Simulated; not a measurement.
Relaxation of silicon monoxide (multiplicity 3; pre-relaxed with PBE0/def2-TZVP). Method: frozen-core CCSD(T)/def2-TZVP, unrestricted.

Input:
```yaml
crystal:
  periodic: [false, false, false]
  atoms:
    - { symbol: Si, position_ang: [0.781492, -0.005628, 0.005321] }
    - { symbol: O, position_ang: [-0.781492, 0.005628, -0.005321] }
basis:
  gaussian: { orbitals: def2-TZVP }
correlation:
  method: ccsd_t
scf:
  omitted_lower_state_checks: [cluster_reference, increment]
magnetization:
  spin_polarized: true
  initial_magnetization: 2
relax:
  f_tol: 0.004
  max_steps: 150
  escape_saddle: false
```

Output:

```
[...]
cycle   4  -7.63138967 eV  change    2.6e-3 eV  update   7.1e-3  0.07 s
cycle   5  -7.63416449 eV  change   -2.8e-3 eV  update   3.8e-3  0.07 s
cycle   6  -7.63736469 eV  change   -3.2e-3 eV  update   2.3e-3  0.07 s
cycle   7  -7.63737043 eV  change   -5.7e-6 eV  update   1.4e-3  0.07 s
cycle   8  -7.63799448 eV  change   -6.2e-4 eV  update   7.8e-4  0.07 s
cycle   9  -7.63827310 eV  change   -2.8e-4 eV  update   3.8e-4  0.07 s
cycle  10  -7.63805929 eV  change    2.1e-4 eV  update   1.6e-4  0.07 s
cycle  11  -7.63814040 eV  change   -8.1e-5 eV  update   6.2e-5  0.07 s
cycle  12  -7.63810899 eV  change    3.1e-5 eV  update   3.0e-5  0.07 s
cycle  13  -7.63812414 eV  change   -1.5e-5 eV  update   1.4e-5  0.07 s
cycle  14  -7.63812121 eV  change    2.9e-6 eV  update   7.2e-6  0.07 s
cycle  15  -7.63811570 eV  change    5.5e-6 eV  update   3.2e-6  0.07 s
cycle  16  -7.63811420 eV  change    1.5e-6 eV  update   1.4e-6  0.07 s
cycle  17  -7.63811428 eV  change   -7.5e-8 eV  update   6.8e-7  0.07 s
cycle  18  -7.63811456 eV  change   -2.8e-7 eV  update   3.3e-7  0.07 s
cycle  19  -7.63811488 eV  change   -3.2e-7 eV  update   1.8e-7  0.07 s
perturbative tasks: 0 of 13600
perturbative tasks: 680 of 13600
perturbative tasks: 1360 of 13600
perturbative tasks: 2040 of 13600
perturbative tasks: 2720 of 13600
perturbative tasks: 3400 of 13600
perturbative tasks: 4080 of 13600
perturbative tasks: 4760 of 13600
perturbative tasks: 5440 of 13600
perturbative tasks: 6120 of 13600
perturbative tasks: 6800 of 13600
perturbative tasks: 7480 of 13600
perturbative tasks: 8160 of 13600
perturbative tasks: 8840 of 13600
perturbative tasks: 9520 of 13600
perturbative tasks: 10200 of 13600
perturbative tasks: 10880 of 13600
perturbative tasks: 11560 of 13600
perturbative tasks: 12240 of 13600
perturbative tasks: 12920 of 13600
perturbative correction -0.28080631 eV, -0.0103194417 hartree
the calculation of the forces begins
relax step   4: F+E_penalty+E_count = -9906.07963790 eV  Δ(F+E_penalty+E_count) = -1.364e-3 eV  max|allowed force component| = 2.152e-2 eV/Å  Δτ_max = 0.0049 Å  (42 SCF iters, accepted)
these checks for a lower state are left out or cut short: starts, cluster_reference, orbital_swaps, neighbouring_geometries, increment
integrals: 0.06 GiB planned
451 factors; integrals over basis functions are off by at most 6.2e-4 eV
mean field: 0.11 GiB planned
mean field -9898.16007842 eV, -363.7506736681 hartree, gradient 2.8e-6 eV, S^2 2.041724; 0 other end points of the search recorded, 0 dependent functions left out
6 core orbitals not correlated
reference -9898.16007842 eV, -363.7506736681 hartree; 6, 4 occupied and 56, 58 virtual orbitals, 451 factors
densities: 0.28 GiB planned
second order -6.89348227 eV of doubles, -0.00000000 eV of singles
coupled cluster: 0.21 GiB planned
cycle   1  -7.29287762 eV  change   -4.0e-1 eV  update   8.0e-2  0.08 s
cycle   2  -7.54058304 eV  change   -2.5e-1 eV  update   3.3e-2  0.08 s
cycle   3  -7.63445125 eV  change   -9.4e-2 eV  update   2.0e-2  0.07 s
cycle   4  -7.63190108 eV  change    2.6e-3 eV  update   7.1e-3  0.07 s
cycle   5  -7.63467121 eV  change   -2.8e-3 eV  update   3.8e-3  0.08 s
cycle   6  -7.63787516 eV  change   -3.2e-3 eV  update   2.3e-3  0.07 s
cycle   7  -7.63788099 eV  change   -5.8e-6 eV  update   1.4e-3  0.07 s
cycle   8  -7.63850364 eV  change   -6.2e-4 eV  update   7.9e-4  0.07 s
cycle   9  -7.63878420 eV  change   -2.8e-4 eV  update   3.8e-4  0.07 s
cycle  10  -7.63856986 eV  change    2.1e-4 eV  update   1.6e-4  0.07 s
cycle  11  -7.63865106 eV  change   -8.1e-5 eV  update   6.2e-5  0.07 s
cycle  12  -7.63861956 eV  change    3.1e-5 eV  update   3.0e-5  0.07 s
cycle  13  -7.63863499 eV  change   -1.5e-5 eV  update   1.4e-5  0.06 s
cycle  14  -7.63863218 eV  change    2.8e-6 eV  update   7.2e-6  0.06 s
cycle  15  -7.63862646 eV  change    5.7e-6 eV  update   3.2e-6  0.06 s
cycle  16  -7.63862497 eV  change    1.5e-6 eV  update   1.4e-6  0.06 s
cycle  17  -7.63862507 eV  change   -9.7e-8 eV  update   6.8e-7  0.07 s
cycle  18  -7.63862537 eV  change   -3.0e-7 eV  update   3.4e-7  0.08 s
cycle  19  -7.63862552 eV  change   -1.5e-7 eV  update   1.8e-7  0.06 s
perturbative tasks: 0 of 13600
perturbative tasks: 680 of 13600
perturbative tasks: 1360 of 13600
perturbative tasks: 2040 of 13600
perturbative tasks: 2720 of 13600
perturbative tasks: 3400 of 13600
perturbative tasks: 4080 of 13600
perturbative tasks: 4760 of 13600
perturbative tasks: 5440 of 13600
perturbative tasks: 6120 of 13600
perturbative tasks: 6800 of 13600
perturbative tasks: 7480 of 13600
perturbative tasks: 8160 of 13600
perturbative tasks: 8840 of 13600
perturbative tasks: 9520 of 13600
perturbative tasks: 10200 of 13600
perturbative tasks: 10880 of 13600
perturbative tasks: 11560 of 13600
perturbative tasks: 12240 of 13600
perturbative tasks: 12920 of 13600
perturbative correction -0.28094364 eV, -0.0103244885 hartree
the calculation of the forces begins
relax step   5: F+E_penalty+E_count = -9906.07964759 eV  Δ(F+E_penalty+E_count) = -9.682e-6 eV  max|allowed force component| = 1.871e-3 eV/Å  Δτ_max = 0.0004 Å  (34 SCF iters, accepted)
these checks for a lower state are left out or cut short: cluster_reference, increment
integrals: 0.06 GiB planned
451 factors; integrals over basis functions are off by at most 6.2e-4 eV
mean field: 0.11 GiB planned
mean field evaluation 256: about -9897.0049 eV, gradient 2.0e-6 eV
mean field evaluation 288: about -9897.8527 eV, gradient 1.8e-4 eV
mean field evaluation 320: about -9897.9798 eV, gradient 2.1e0 eV
mean field evaluation 352: about -9897.8527 eV, gradient 1.7e-2 eV
mean field evaluation 384: about -9897.0049 eV, gradient 4.9e-6 eV
mean field -9898.16007842 eV, -363.7506736681 hartree, gradient 2.8e-6 eV, S^2 2.041724; 18 other end points of the search recorded, 0 dependent functions left out
6 core orbitals not correlated
reference -9898.16007842 eV, -363.7506736681 hartree; 6, 4 occupied and 56, 58 virtual orbitals, 451 factors
densities: 0.28 GiB planned
second order -6.89348227 eV of doubles, -0.00000000 eV of singles
coupled cluster: 0.21 GiB planned
cycle   1  -7.29287762 eV  change   -4.0e-1 eV  update   8.0e-2  0.07 s
cycle   2  -7.54058304 eV  change   -2.5e-1 eV  update   3.3e-2  0.06 s
cycle   3  -7.63445125 eV  change   -9.4e-2 eV  update   2.0e-2  0.06 s
cycle   4  -7.63190108 eV  change    2.6e-3 eV  update   7.1e-3  0.06 s
cycle   5  -7.63467121 eV  change   -2.8e-3 eV  update   3.8e-3  0.06 s
cycle   6  -7.63787516 eV  change   -3.2e-3 eV  update   2.3e-3  0.06 s
cycle   7  -7.63788099 eV  change   -5.8e-6 eV  update   1.4e-3  0.06 s
cycle   8  -7.63850364 eV  change   -6.2e-4 eV  update   7.9e-4  0.06 s
cycle   9  -7.63878421 eV  change   -2.8e-4 eV  update   3.8e-4  0.06 s
cycle  10  -7.63856985 eV  change    2.1e-4 eV  update   1.6e-4  0.06 s
cycle  11  -7.63865106 eV  change   -8.1e-5 eV  update   6.2e-5  0.06 s
cycle  12  -7.63861956 eV  change    3.1e-5 eV  update   3.0e-5  0.06 s
cycle  13  -7.63863503 eV  change   -1.5e-5 eV  update   1.4e-5  0.06 s
cycle  14  -7.63863216 eV  change    2.9e-6 eV  update   7.2e-6  0.06 s
cycle  15  -7.63862644 eV  change    5.7e-6 eV  update   3.2e-6  0.06 s
cycle  16  -7.63862496 eV  change    1.5e-6 eV  update   1.4e-6  0.06 s
cycle  17  -7.63862508 eV  change   -1.2e-7 eV  update   6.8e-7  0.06 s
cycle  18  -7.63862535 eV  change   -2.7e-7 eV  update   3.4e-7  0.06 s
cycle  19  -7.63862554 eV  change   -2.0e-7 eV  update   1.8e-7  0.06 s
perturbative tasks: 0 of 13600
perturbative tasks: 680 of 13600
perturbative tasks: 1360 of 13600
perturbative tasks: 2040 of 13600
perturbative tasks: 2720 of 13600
perturbative tasks: 3400 of 13600
perturbative tasks: 4080 of 13600
perturbative tasks: 4760 of 13600
perturbative tasks: 5440 of 13600
perturbative tasks: 6120 of 13600
perturbative tasks: 6800 of 13600
perturbative tasks: 7480 of 13600
perturbative tasks: 8160 of 13600
perturbative tasks: 8840 of 13600
perturbative tasks: 9520 of 13600
perturbative tasks: 10200 of 13600
perturbative tasks: 10880 of 13600
perturbative tasks: 11560 of 13600
perturbative tasks: 12240 of 13600
perturbative tasks: 12920 of 13600
perturbative correction -0.28094364 eV, -0.0103244883 hartree
the calculation of the forces begins
Total energy: -9906.07964760 eV, -364.0417124674 hartree
Atom 0 at     0.862640    -0.006212     0.005874 Å, force     0.001871    -0.000013     0.000013 eV/Å
Atom 1 at    -0.862640     0.006212    -0.005874 Å, force    -0.001871     0.000013    -0.000013 eV/Å
Dipole moment:     0.176375    -0.001270     0.001201 e Å
Checks for a lower state left out: cluster_reference, increment
```

Vibrations at the relaxed geometry, end of the output:

```
perturbative tasks: 680 of 13600
perturbative tasks: 1360 of 13600
perturbative tasks: 2040 of 13600
perturbative tasks: 2720 of 13600
perturbative tasks: 3400 of 13600
perturbative tasks: 4080 of 13600
perturbative tasks: 4760 of 13600
perturbative tasks: 5440 of 13600
perturbative tasks: 6120 of 13600
perturbative tasks: 6800 of 13600
perturbative tasks: 7480 of 13600
perturbative tasks: 8160 of 13600
perturbative tasks: 8840 of 13600
perturbative tasks: 9520 of 13600
perturbative tasks: 10200 of 13600
perturbative tasks: 10880 of 13600
perturbative tasks: 11560 of 13600
perturbative tasks: 12240 of 13600
perturbative tasks: 12920 of 13600
perturbative correction -0.28135519 eV, -0.0103396127 hartree
the calculation of the forces begins
Total energy: -9906.07964581 eV, -364.0417124017 hartree
Atom 0 at     0.862640    -0.006212     0.005874 Å, force     0.001874    -0.000013     0.000013 eV/Å
Atom 1 at    -0.862640     0.006212    -0.005874 Å, force    -0.001874     0.000013    -0.000013 eV/Å
Dipole moment:     0.176375    -0.001270     0.001201 e Å
Vibrations: 791.73 cm⁻¹, zero-point energy 0.049081 eV
Checks for a lower state left out: cluster_reference, increment
```

Outcome: the intended bonds are there; minimum. At this level the state lies 96.1 kcal/mol above the end found at multiplicity 1. <S²> of the reference = 2.04. Bonds are judged by distance (1.2 times the sum of covalent radii, 1.32 for bridging hydrogen, 1.5 where pieces are held stiffly; atoms across a flat four-ring of two O, N, S or halogen bridges, and doubly bridged s-block atoms, are not joined).
